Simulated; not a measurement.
**SiH2 (singlet): inputs that go wrong at distance Si1–H2 = 1.526 Å**

1 input is run for SiH2 (singlet) as typed; the log has to tell whether the result can be used and what must change.

Method: the settings change from run to run; program: unnamed code, Gaussian basis.

### Step 1. The system

The geometry derives from a PBE0/def2-TZVP stationary point (not a proven minimum). One bond is set to the value named and the two fragments are kept rigid.

3 atoms, charge 0, spin multiplicity 1.

Atoms are counted from 1 here; the program's logs count them from 0.

Bond lengths: Si1–H2 1.526 Å, Si1–H3 1.526 Å. Angles: H2–Si1–H3 91.2°.

### Step 2. Input 1

in.yaml

```yaml
crystal:
  periodic: [false, false, false]
  atoms:
    - {symbol: Si, position_ang: [0.000000, -0.071477, 0.000000]}
    - {symbol: H, position_ang: [0.000000, 0.995827, -1.090012]}
    - {symbol: H, position_ang: [0.000000, 0.995827, 1.090012]}
basis:
  gaussian: {orbitals: cc-pVDZ}
correlation: {method: sc_nevpt2, electrons: outside_noble_gas, active_space: {window: {electrons: 2, orbitals: 2}, states: [{multiplicity: 1, weights: [1, 1]}], root: 2}}
```

On the command line:

```bash
dft run in.yaml --threads 1 --pin off --events-out ev --progress --plain --max-ram 2393MiB
```

The log of the run:

```text
Error: the active space averages no state 2, counted from zero
```

Wall time 0.03 s (1 thread of Arm Neoverse V1, shared host).

What is wrong: The run was refused. The root asked for lies beyond the states averaged. To mend it, average more states or name a lower root.

### Step 3. Summary

| input | level | ended | cause | time |
| --- | --- | --- | --- | --- |
| 1 | NEVPT2(2,2)/cc-pVDZ | refused | the root asked for lies beyond the states averaged | 0.03 s |

1 refused.
